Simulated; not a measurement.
**Molecular dynamics of AlFH₅P**

The input (input.yaml):

```yaml
crystal:
  periodic: [false, false, false]
  atoms:
    - { symbol: Al, position_ang: [0.087382, -0.343424, 0.064072] }
    - { symbol: H, position_ang: [-0.126923, 0.137042, 1.698439] }
    - { symbol: H, position_ang: [1.453843, 0.133499, -0.528767] }
    - { symbol: F, position_ang: [-1.364283, -0.219832, -0.756532] }
    - { symbol: P, position_ang: [0.184883, -2.685572, 1.183739] }
    - { symbol: H, position_ang: [-0.740316, -2.865181, 0.108995] }
    - { symbol: H, position_ang: [1.359738, -2.778691, 0.377462] }
    - { symbol: H, position_ang: [-0.019122, -0.955742, 1.673592] }
basis:
  gaussian: { orbitals: def2-SVP }
hamiltonian:
  xc: b3lyp
md:
  timestep: 0.5
  n_steps: 200
  ensemble: nve
  temperature: 300.0
  initial_velocities: maxwell_boltzmann
  seed: 6042
```

Launched with:

```bash
$ dft run input.yaml --threads 1 --pin off --max-ram 2048MiB --backend cpu --events-out ev --progress --plain --runs-dir out
```

It starts at the highest image of a converged band, a first-order saddle point between two minima.

Output, in part (one step line in 4, the closing report, with atoms numbered from 0):

```
md step     0: t =     0.00 fs  T =   300.0 K  F+E_penalty+E_count = -18678.16325146 eV  E_kin = 0.232668 eV  conserved = -18677.93058346 eV  (23 SCF iters)
md step     4: t =     2.00 fs  T =   250.8 K  F+E_penalty+E_count = -18678.12474106 eV  E_kin = 0.194540 eV  conserved = -18677.93020114 eV  (28 SCF iters)
md step     8: t =     4.00 fs  T =   206.1 K  F+E_penalty+E_count = -18678.08979689 eV  E_kin = 0.159845 eV  conserved = -18677.92995168 eV  (22 SCF iters)
md step    12: t =     6.00 fs  T =   232.2 K  F+E_penalty+E_count = -18678.11038595 eV  E_kin = 0.180117 eV  conserved = -18677.93026857 eV  (28 SCF iters)
md step    16: t =     8.00 fs  T =   263.4 K  F+E_penalty+E_count = -18678.13427140 eV  E_kin = 0.204268 eV  conserved = -18677.93000323 eV  (27 SCF iters)
md step    20: t =    10.00 fs  T =   366.5 K  F+E_penalty+E_count = -18678.21389628 eV  E_kin = 0.284204 eV  conserved = -18677.92969229 eV  (27 SCF iters)
md step    24: t =    12.00 fs  T =   623.3 K  F+E_penalty+E_count = -18678.41388084 eV  E_kin = 0.483369 eV  conserved = -18677.93051206 eV  (26 SCF iters)
md step    28: t =    14.00 fs  T =   797.3 K  F+E_penalty+E_count = -18678.55107995 eV  E_kin = 0.618353 eV  conserved = -18677.93272740 eV  (27 SCF iters)
md step    32: t =    16.00 fs  T =   568.0 K  F+E_penalty+E_count = -18678.36950386 eV  E_kin = 0.440521 eV  conserved = -18677.92898290 eV  (27 SCF iters)
md step    36: t =    18.00 fs  T =   837.2 K  F+E_penalty+E_count = -18678.58038087 eV  E_kin = 0.649295 eV  conserved = -18677.93108583 eV  (27 SCF iters)
md step    40: t =    20.00 fs  T =  1204.6 K  F+E_penalty+E_count = -18678.86697474 eV  E_kin = 0.934235 eV  conserved = -18677.93273978 eV  (27 SCF iters)
md step    44: t =    22.00 fs  T =  1042.5 K  F+E_penalty+E_count = -18678.73914965 eV  E_kin = 0.808495 eV  conserved = -18677.93065487 eV  (27 SCF iters)
md step    48: t =    24.00 fs  T =   847.2 K  F+E_penalty+E_count = -18678.58656525 eV  E_kin = 0.657072 eV  conserved = -18677.92949321 eV  (27 SCF iters)
md step    52: t =    26.00 fs  T =   981.6 K  F+E_penalty+E_count = -18678.69112363 eV  E_kin = 0.761258 eV  conserved = -18677.92986541 eV  (27 SCF iters)
md step    56: t =    28.00 fs  T =  1313.6 K  F+E_penalty+E_count = -18678.95089693 eV  E_kin = 1.018773 eV  conserved = -18677.93212421 eV  (26 SCF iters)
md step    60: t =    30.00 fs  T =  1248.0 K  F+E_penalty+E_count = -18678.90029062 eV  E_kin = 0.967905 eV  conserved = -18677.93238534 eV  (27 SCF iters)
md step    64: t =    32.00 fs  T =   980.5 K  F+E_penalty+E_count = -18678.68891783 eV  E_kin = 0.760420 eV  conserved = -18677.92849766 eV  (27 SCF iters)
md step    68: t =    34.00 fs  T =  1254.6 K  F+E_penalty+E_count = -18678.90594487 eV  E_kin = 0.972996 eV  conserved = -18677.93294897 eV  (27 SCF iters)
md step    72: t =    36.00 fs  T =  1158.3 K  F+E_penalty+E_count = -18678.82957260 eV  E_kin = 0.898312 eV  conserved = -18677.93126036 eV  (27 SCF iters)
md step    76: t =    38.00 fs  T =   877.3 K  F+E_penalty+E_count = -18678.61022912 eV  E_kin = 0.680433 eV  conserved = -18677.92979613 eV  (28 SCF iters)
md step    80: t =    40.00 fs  T =   849.9 K  F+E_penalty+E_count = -18678.58885449 eV  E_kin = 0.659118 eV  conserved = -18677.92973614 eV  (27 SCF iters)
md step    84: t =    42.00 fs  T =  1086.5 K  F+E_penalty+E_count = -18678.77379854 eV  E_kin = 0.842634 eV  conserved = -18677.93116499 eV  (27 SCF iters)
md step    88: t =    44.00 fs  T =  1166.5 K  F+E_penalty+E_count = -18678.83758145 eV  E_kin = 0.904728 eV  conserved = -18677.93285369 eV  (27 SCF iters)
md step    92: t =    46.00 fs  T =   906.4 K  F+E_penalty+E_count = -18678.63138206 eV  E_kin = 0.703000 eV  conserved = -18677.92838174 eV  (27 SCF iters)
md step    96: t =    48.00 fs  T =  1249.1 K  F+E_penalty+E_count = -18678.90149414 eV  E_kin = 0.968737 eV  conserved = -18677.93275745 eV  (27 SCF iters)
md step   100: t =    50.00 fs  T =  1355.1 K  F+E_penalty+E_count = -18678.98308885 eV  E_kin = 1.050955 eV  conserved = -18677.93213336 eV  (27 SCF iters)
md step   104: t =    52.00 fs  T =  1073.5 K  F+E_penalty+E_count = -18678.76215728 eV  E_kin = 0.832568 eV  conserved = -18677.92958965 eV  (27 SCF iters)
md step   108: t =    54.00 fs  T =  1069.5 K  F+E_penalty+E_count = -18678.75927753 eV  E_kin = 0.829461 eV  conserved = -18677.92981673 eV  (28 SCF iters)
md step   112: t =    56.00 fs  T =  1323.3 K  F+E_penalty+E_count = -18678.95734376 eV  E_kin = 1.026288 eV  conserved = -18677.93105583 eV  (27 SCF iters)
md step   116: t =    58.00 fs  T =  1441.1 K  F+E_penalty+E_count = -18679.05048049 eV  E_kin = 1.117696 eV  conserved = -18677.93278497 eV  (27 SCF iters)
md step   120: t =    60.00 fs  T =  1100.4 K  F+E_penalty+E_count = -18678.78313208 eV  E_kin = 0.853408 eV  conserved = -18677.92972438 eV  (27 SCF iters)
md step   124: t =    62.00 fs  T =  1176.0 K  F+E_penalty+E_count = -18678.84258613 eV  E_kin = 0.912047 eV  conserved = -18677.93053886 eV  (24 SCF iters)
md step   128: t =    64.00 fs  T =  1483.3 K  F+E_penalty+E_count = -18679.08339366 eV  E_kin = 1.150360 eV  conserved = -18677.93303413 eV  (27 SCF iters)
md step   132: t =    66.00 fs  T =  1241.6 K  F+E_penalty+E_count = -18678.89334969 eV  E_kin = 0.962926 eV  conserved = -18677.93042371 eV  (27 SCF iters)
md step   136: t =    68.00 fs  T =  1037.0 K  F+E_penalty+E_count = -18678.73361409 eV  E_kin = 0.804260 eV  conserved = -18677.92935386 eV  (28 SCF iters)
md step   140: t =    70.00 fs  T =  1206.0 K  F+E_penalty+E_count = -18678.86552118 eV  E_kin = 0.935304 eV  conserved = -18677.93021752 eV  (27 SCF iters)
md step   144: t =    72.00 fs  T =  1491.9 K  F+E_penalty+E_count = -18679.08946373 eV  E_kin = 1.157080 eV  conserved = -18677.93238423 eV  (27 SCF iters)
md step   148: t =    74.00 fs  T =  1332.0 K  F+E_penalty+E_count = -18678.96495761 eV  E_kin = 1.033017 eV  conserved = -18677.93194095 eV  (26 SCF iters)
md step   152: t =    76.00 fs  T =  1126.9 K  F+E_penalty+E_count = -18678.80273230 eV  E_kin = 0.874007 eV  conserved = -18677.92872547 eV  (26 SCF iters)
md step   156: t =    78.00 fs  T =  1455.5 K  F+E_penalty+E_count = -18679.06189240 eV  E_kin = 1.128799 eV  conserved = -18677.93309378 eV  (27 SCF iters)
md step   160: t =    80.00 fs  T =  1353.4 K  F+E_penalty+E_count = -18678.98037235 eV  E_kin = 1.049613 eV  conserved = -18677.93075896 eV  (24 SCF iters)
md step   164: t =    82.00 fs  T =  1172.8 K  F+E_penalty+E_count = -18678.83946027 eV  E_kin = 0.909609 eV  conserved = -18677.92985079 eV  (27 SCF iters)
md step   168: t =    84.00 fs  T =  1223.2 K  F+E_penalty+E_count = -18678.87872387 eV  E_kin = 0.948666 eV  conserved = -18677.93005770 eV  (27 SCF iters)
md step   172: t =    86.00 fs  T =  1444.9 K  F+E_penalty+E_count = -18679.05190641 eV  E_kin = 1.120583 eV  conserved = -18677.93132353 eV  (27 SCF iters)
md step   176: t =    88.00 fs  T =  1453.1 K  F+E_penalty+E_count = -18679.05987094 eV  E_kin = 1.126976 eV  conserved = -18677.93289506 eV  (27 SCF iters)
md step   180: t =    90.00 fs  T =  1164.8 K  F+E_penalty+E_count = -18678.83184664 eV  E_kin = 0.903371 eV  conserved = -18677.92847572 eV  (26 SCF iters)
md step   184: t =    92.00 fs  T =  1407.2 K  F+E_penalty+E_count = -18679.02429497 eV  E_kin = 1.091357 eV  conserved = -18677.93293779 eV  (27 SCF iters)
md step   188: t =    94.00 fs  T =  1332.7 K  F+E_penalty+E_count = -18678.96468312 eV  E_kin = 1.033569 eV  conserved = -18677.93111436 eV  (27 SCF iters)
md step   192: t =    96.00 fs  T =  1100.4 K  F+E_penalty+E_count = -18678.78306537 eV  E_kin = 0.853447 eV  conserved = -18677.92961845 eV  (28 SCF iters)
md step   196: t =    98.00 fs  T =  1140.2 K  F+E_penalty+E_count = -18678.81433906 eV  E_kin = 0.884270 eV  conserved = -18677.93006927 eV  (23 SCF iters)
md step   200: t =   100.00 fs  T =  1351.8 K  F+E_penalty+E_count = -18678.97948600 eV  E_kin = 1.048411 eV  conserved = -18677.93107544 eV  (23 SCF iters)
Total energy: -18678.97976003 eV, -686.4398451139 hartree
Atom 0 at     0.060632     0.771461    -0.372373 Å, force     0.437118    -0.522107    -0.798161 eV/Å
Atom 1 at     0.207355     1.746914     0.804108 Å, force    -0.304507     0.270006     0.605552 eV/Å
Atom 2 at     1.101750     0.802635    -1.554786 Å, force    -0.010491     0.043783    -0.089023 eV/Å
Atom 3 at    -1.049152    -0.471127    -0.532701 Å, force    -0.139394     0.202203     0.285156 eV/Å
Atom 4 at     0.044641    -3.524594     1.403229 Å, force    -0.565731     0.185330     2.152315 eV/Å
Atom 5 at    -1.030595    -2.804429     0.841689 Å, force    -0.232759     0.208250    -0.263229 eV/Å
Atom 6 at     0.963210    -2.501571     1.162872 Å, force     0.559881     0.524085    -0.352766 eV/Å
Atom 7 at    -0.228591    -2.897466     2.795177 Å, force     0.255883    -0.911550    -1.539845 eV/Å
Dipole moment:     0.034705     0.371444     0.062644 e Å
```

All steps were run. The conserved energy stayed within 0.38 meV per atom of its start (net change -0.061 meV per atom), so the integration is sound. The kinetic energy rose, since the run started high on the potential surface and went downhill. It ends in pieces (AlFH2 + H3P), so much of that is their flight and rotation, not heat. A run of 0.1 ps of so small a system gives no equilibrium averages. The orbitals stay closed-shell, which can raise the energy where a bond breaks towards radicals; this wasn't checked here.

Between its relaxed ends the band would form Al1–P5, H2–H8 and break Al1–H2, P5–H8. These pairs go: Al1–P5 2.60 → 4.65 Å, H2–H8 1.10 → 5.07 Å, Al1–H2 1.72 → 1.54 Å, P5–H8 1.81 → 1.55 Å. In the last frame they stand as before the step (other bonds may differ from the relaxed reactants and products). Also parted: Al1–H8 1.73 → 4.86 Å. It ends as AlFH2 + H3P. Pairs count as bonded within 1.25 times the sum of covalent radii (0.12 Å more for H–H).

Last frame:

```xyz
8
Properties=species:S:1:pos:R:3
Al 0.061 0.771 -0.372
H 0.207 1.747 0.804
H 1.102 0.803 -1.555
F -1.049 -0.471 -0.533
P 0.045 -3.525 1.403
H -1.031 -2.804 0.842
H 0.963 -2.502 1.163
H -0.229 -2.897 2.795
```

The run took 8.2 min on 1 thread of Arm Neoverse V1 (shared host), peak memory 0.15 GiB.
